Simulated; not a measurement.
The input, for the program:

```yaml
crystal:
  periodic: [false, false, false]
  atoms:
    - {symbol: Al, position_ang: [0.000000, -0.191161, 2.196939]}
    - {symbol: P, position_ang: [0.000000, 0.090541, -2.029245]}
    - {symbol: H, position_ang: [0.000000, 2.334876, 3.548397]}
basis:
  gaussian: {orbitals: def2-SVP, fitting: {mean_field: def2-universal-jkfit}, point_charges: [{charge: -0.50, position_ang: [4.260, -0.064, -0.773]}]}
magnetization: {spin_polarized: false, initial_magnetization: 3}
correlation: {method: sc_nevpt2, electrons: all, active_space: {window: {electrons: 35, orbitals: 14}}}
```

```sh
$ dft run in.yaml --threads 1 --pin off --events-out ev --progress --plain --max-ram 2393MiB
```

(1) One thing in this input was set wrong on purpose, beside settings that are merely unusual. What is the gravest fault, and what does the program do?

Answers

(1) Impossible active window. How the run ends: stopped by an error.
```
274 factors; integrals over basis functions are off by at most 5.8e-1 eV
mean field evaluation 1: about -15859.7463 eV, gradient 1.1e1 eV
mean field evaluation 2: about -15857.1516 eV, gradient 1.3e1 eV
mean field evaluation 4: about -15861.0376 eV, gradient 2.9e0 eV
mean field evaluation 8: about -15861.2047 eV, gradient 2.9e-3 eV
mean field -15861.20471615 eV, -582.8885222077 hartree, gradient 1.7e-6 eV, S^2 3.750000; 0 other end points of the search recorded, 0 dependent functions left out
reference -15861.20471615 eV, -582.8885222077 hartree; 16, 13 occupied and 25, 28 virtual orbitals, 274 factors
Error: 35 electrons in 14 orbitals form no window around the highest filled level of the reference
```

Time and hardware: the run behind this (3 atoms in its input) lasted 0.21 s of wall time on one thread of Intel Xeon Platinum 8259CL. The host was shared with other jobs. The program was a development build.
